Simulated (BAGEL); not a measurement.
# HF/6-31G(d) (density fitting with qzvpp-jkfit, spherical functions) run of C2H4FNO (SMILES O=CNCF)

Aim: the energy change on altering one bond length of C2H4FNO at HF/6-31G* (density fitting with qzvpp-jkfit, spherical functions), from 2 runs. 

Program for the calculation: BAGEL 1.2.2.

3 further runs of the same task are left out: 3 set aside as unsound or not needed.

## (1) Starting point

The species is C2H4FNO (9 atoms), meant as a singlet with charge 0. SMILES: `O=CNCF`. The shape is that of a PBE0-D4/def2-TZVP optimisation. This is one conformer, not always the lowest.

Bond lengths: O1–C2 1.203 Å, C2–N3 1.365 Å, N3–C4 1.414 Å, C4–F5 1.384 Å, C2–H6 1.105 Å, N3–H7 1.006 Å, C4–H8 1.089 Å, C4–H9 1.091 Å. Some angles: O1–C2–N3 125.0°, C2–N3–C4 122.5°, N3–C4–F5 111.2°, O1–C2–H6 123.0°, N3–C2–H6 112.0°, C2–N3–H7 117.8°, C4–N3–H7 118.9°, N3–C4–H8 108.5°, N3–C4–H9 110.4°, F5–C4–H8 108.1°.

## (2) A single-point energy at HF/6-31G(d) (density fitting with qzvpp-jkfit, spherical functions)

Input file job.json:

```json
{ "bagel": [

{
  "title": "molecule",
  "basis": "6-31gs.json",
  "df_basis": "qzvpp-jkfit",
  "angstrom": "true",
  "geometry": [
    { "atom": "O", "xyz": [      -1.594800,       0.219400,       1.164100 ] },
    { "atom": "C", "xyz": [      -0.461400,       0.619800,       1.116600 ] },
    { "atom": "N", "xyz": [       0.475600,       0.212400,       0.210900 ] },
    { "atom": "C", "xyz": [       0.166700,      -0.652700,      -0.863900 ] },
    { "atom": "F", "xyz": [      -0.120900,       0.060300,      -2.014300 ] },
    { "atom": "H", "xyz": [      -0.053000,       1.356300,       1.832700 ] },
    { "atom": "H", "xyz": [       1.372200,       0.669000,       0.225100 ] },
    { "atom": "H", "xyz": [      -0.714400,      -1.235000,      -0.596600 ] },
    { "atom": "H", "xyz": [       1.018600,      -1.295800,      -1.091700 ] }
  ]
},

{
  "title": "hf"
},

{
  "title": "print",
  "file": "orbitals.molden",
  "orbitals": "true"
}

]}
```

The basis set 6-31G* is read from a file made from the Basis Set Exchange's data (not shown).

Started as:

```sh
BAGEL_NUM_THREADS=1 BAGEL job.json > job.out
```

Log:

```text
* using 1 threads per process

  ===============================================================
  ===============================================================

  *** Geometry ***

  { "atom" : "O", "xyz" : [     -3.013735,      0.414606,      2.199830 ] },
  { "atom" : "C", "xyz" : [     -0.871920,      1.171252,      2.110068 ] },
  { "atom" : "N", "xyz" : [      0.898754,      0.401378,      0.398543 ] },
  { "atom" : "C", "xyz" : [      0.315017,     -1.233424,     -1.632534 ] },
  { "atom" : "F", "xyz" : [     -0.228468,      0.113950,     -3.806475 ] },
  { "atom" : "H", "xyz" : [     -0.100155,      2.563036,      3.463301 ] },
  { "atom" : "H", "xyz" : [      2.593082,      1.264227,      0.425377 ] },
  { "atom" : "H", "xyz" : [     -1.350020,     -2.333812,     -1.127411 ] },
  { "atom" : "H", "xyz" : [      1.924875,     -2.448707,     -2.063014 ] },

  Number of auxiliary basis functions:      453

  Since a DF basis is specified, we compute 2- and 3-index integrals:
    o Being stored without compression. Storage requirement is 0.022 GB

  Number of basis functions:       78
  Number of electrons      :       40

    * METHOD: MOLECULE                             0.17

  *** RHF ***

  === Nuclear Repulsion ===
   176.9838265166

      * DIIS with orbital gradients will be used.

  === RHF iteration (6-31gs.json) ===
      0       -306.53773872          0.02391003           0.04
      1       -306.70591948          0.01618873           0.04
      2       -306.80893712          0.00240548           0.04
      3       -306.81160289          0.00115637           0.04
      4       -306.81222798          0.00019481           0.04
      5       -306.81228675          0.00009513           0.04
      6       -306.81229725          0.00004258           0.05
      7       -306.81229978          0.00001129           0.05
      8       -306.81229989          0.00000439           0.05
      9       -306.81229990          0.00000172           0.05
     10       -306.81229990          0.00000076           0.05
     11       -306.81229990          0.00000024           0.05
     12       -306.81229990          0.00000008           0.05
     13       -306.81229990          0.00000004           0.05
     14       -306.81229990          0.00000002           0.05
     15       -306.81229990          0.00000001           0.05
    * SCF iteration converged.

    * Permanent dipole moment:
           (   -1.591368,    -0.001773,    -0.328092) a.u.

    * METHOD: HF                                   0.86

    * METHOD: PRINT                                0.01

  ===============================================================
```

It took 1.2 s on 1 thread of Arm Neoverse V2, shared host; peak memory 0.1 GiB.

## (3) The distorted shape

Input file calc.json:

```json
{ "bagel" : [

{
  "title" : "molecule",
  "basis" : "6-31gs.json",
  "df_basis" : "qzvpp-jkfit",
  "angstrom" : true,
  "geometry" : [
    { "atom" : "O", "xyz" : [      -2.670728,      -0.328524,       1.147060 ] },
    { "atom" : "C", "xyz" : [      -1.537328,       0.071876,       1.099560 ] },
    { "atom" : "N", "xyz" : [      -0.600328,      -0.335524,       0.193860 ] },
    { "atom" : "C", "xyz" : [      -0.909228,      -1.200624,      -0.880940 ] },
    { "atom" : "F", "xyz" : [      -1.196828,      -0.487624,      -2.031340 ] },
    { "atom" : "H", "xyz" : [      -1.128928,       0.808376,       1.815660 ] },
    { "atom" : "H", "xyz" : [       1.372200,       0.669000,       0.225100 ] },
    { "atom" : "H", "xyz" : [      -1.790328,      -1.782924,      -0.613640 ] },
    { "atom" : "H", "xyz" : [      -0.057328,      -1.843724,      -1.108740 ] }
  ]
},

{
  "title" : "hf"
},

{
  "title" : "print",
  "file" : "orbitals.molden",
  "orbitals" : true
}

]}
```

The basis set 6-31G* is read from a file made from the Basis Set Exchange's data (not shown).

Started as:

```sh
BAGEL_NUM_THREADS=1 BAGEL calc.json > calc.out
```

Log:

```text
* using 1 threads per process

  ===============================================================
  ===============================================================

  *** Geometry ***

  { "atom" : "O", "xyz" : [     -5.046944,     -0.620820,      2.167629 ] },
  { "atom" : "C", "xyz" : [     -2.905129,      0.135826,      2.077867 ] },
  { "atom" : "N", "xyz" : [     -1.134456,     -0.634048,      0.366342 ] },
  { "atom" : "C", "xyz" : [     -1.718192,     -2.268851,     -1.664735 ] },
  { "atom" : "F", "xyz" : [     -2.261677,     -0.921476,     -3.838676 ] },
  { "atom" : "H", "xyz" : [     -2.133365,      1.527609,      3.431100 ] },
  { "atom" : "H", "xyz" : [      2.593082,      1.264227,      0.425377 ] },
  { "atom" : "H", "xyz" : [     -3.383230,     -3.369238,     -1.159612 ] },
  { "atom" : "H", "xyz" : [     -0.108334,     -3.484133,     -2.095215 ] },

  Number of auxiliary basis functions:      453

  Since a DF basis is specified, we compute 2- and 3-index integrals:
    o Being stored without compression. Storage requirement is 0.022 GB

  Number of basis functions:       78
  Number of electrons      :       40

    * METHOD: MOLECULE                             0.18

  *** RHF ***

  === Nuclear Repulsion ===
   173.0143561046

      * DIIS with orbital gradients will be used.

  === RHF iteration (6-31gs.json) ===
      0       -306.19241304          0.02473015           0.04
      1       -306.21484438          0.02562286           0.05
      2       -306.54525460          0.00526514           0.05
      3       -306.56091373          0.00211716           0.05
      4       -306.56597957          0.00106651           0.05
      5       -306.56730409          0.00054947           0.05
      6       -306.56782402          0.00024865           0.05
      7       -306.56798097          0.00010605           0.05
      8       -306.56799807          0.00005126           0.04
      9       -306.56800240          0.00002771           0.04
     10       -306.56800351          0.00001789           0.04
     11       -306.56800395          0.00001182           0.05
     12       -306.56800428          0.00000910           0.05
     13       -306.56800456          0.00000638           0.04
     14       -306.56800482          0.00000324           0.05
     15       -306.56800487          0.00000181           0.05
     16       -306.56800488          0.00000087           0.04
     17       -306.56800488          0.00000055           0.05
     18       -306.56800488          0.00000030           0.04
     19       -306.56800488          0.00000016           0.04
     20       -306.56800488          0.00000009           0.04
     21       -306.56800488          0.00000007           0.05
     22       -306.56800488          0.00000005           0.04
     23       -306.56800488          0.00000003           0.04
     24       -306.56800488          0.00000003           0.05
     25       -306.56800488          0.00000001           0.04
     26       -306.56800488          0.00000001           0.05
    * SCF iteration converged.

    * Permanent dipole moment:
           (   -1.732628,    -0.069997,    -0.292613) a.u.

    * METHOD: HF                                   1.35

    * METHOD: PRINT                                0.01

  ===============================================================
```

Wall time 1.7 s (1 thread of Arm Neoverse V2, shared host); peak memory 0.1 GiB.

## (4) Results

At HF/6-31G* (density fitting with qzvpp-jkfit, spherical functions):

| quantity | value |
| --- | --- |
| first shape: total energy | -306.81230 Eh |
| first shape: dipole moment | 4.13 D |
| first shape: HOMO energy | -11.59 eV |
| first shape: LUMO energy | 4.98 eV |
| first shape: HOMO–LUMO gap | 16.58 eV |
| distorted shape: total energy | -306.56800 Eh |
| distorted shape: dipole moment | 4.47 D |
| distorted shape: HOMO energy | -11.21 eV |
| distorted shape: LUMO energy | -1.89 eV |
| distorted shape: HOMO–LUMO gap | 9.32 eV |
| energy change with the N3–H7 bond stretched from 1.006 to 2.214 Å | 6.648 eV |

In words: One bond (distorted shape) is far stretched, which a spin-restricted single reference describes badly; a broken-symmetry solution may lie lower. With the N3–H7 bond stretched from 1.006 to 2.214 Å the energy rises by 6.65 eV (641 kJ/mol). The first shape isn't relaxed at this level, so the change isn't measured from a minimum. A restricted reference can't describe the breaking bond well at this length.
